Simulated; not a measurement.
# A series of barriers

Hydrogen shift through a shuttle: in every member these bonds form or tighten: F–H, H–S; these break or loosen: F–H, H–O. Only the spectator groups change.

Gas-phase electronic energies, without zero-point energy, by CCSD(T) at an estimated basis limit (MP2 extrapolated from triple and quadruple zeta, plus CCSD(T) − MP2 in triple zeta); the program, def2-TZVPP and QZVPP, frozen cores, on PBE0-D4/def2-TZVP structures. Extrapolation: Hartree–Fock as exp(−7.88 √X), correlation as X^−2.97. All energies, in kJ/mol, count from the separated reactants, without counterpoise correction; the start and end structures are the complexes reached by relaxing down from the saddle, and deeper ones may exist. Brackets give SMILES, or, where every atom is bracketed, only which atoms are joined. Steps whose reference was doubtful or whose search ended elsewhere are left out.

| reactants | products | start structure | saddle | end structure | saddle by PBE-D4/TZ |
| --- | --- | --- | --- | --- | --- |
| CH₂O₂S ([OH][C]([OH])[S]) + HF | CH₂O₂S ([O][C]([OH])[SH]) + HF | -46.4 | -7.2 | -71.9 | -53.7 |
| CH₂OS₂ ([OH][C]([S])[SH]) + HF | CH₂OS₂ ([O][C]([SH])[SH]) + HF | -40.9 | 5.9 | -52.7 | -42.6 |
| CH₃NOS ([NH2][C]([OH])[S]) + HF | CH₃NOS ([NH2][C]([O])[SH]) + HF | -47.7 | -3.3 | -50.4 | -49.0 |
| C₂H₄OS (CC(O)=S) + HF | C₂H₄OS (CC(=O)S) + HF | -41.7 | ? | -48.2 | -43.5 |

Task: What is the height of the saddle for C₂H₄OS (CC(O)=S) + HF? (To be estimated.)

Result: By the calculation: 5.8 kJ/mol relative to the separated reactants, between the members at -3.3 and 5.9; above its start structure the barrier is 5.8 − (-41.7) ≈ 47.5 kJ/mol.

Task: How do the PBE-D4 saddles lie against the coupled-cluster estimate?

Result: All lower, by 45.7 to 49.3 kJ/mol.

No T1 diagnostic of these runs exceeds 0.017.

For scale, one of the runs: CCSD(T)/def2-TZVPP, 236 basis functions, launched by `dft run in.yaml --threads 4 --pin off --events-out ev --progress --plain --max-ram 9574MiB`. The run took 70 s on 4 CPU threads of a Oxide Virtual Turin-like (shared host), with 4.6 GiB of host memory at its peak.
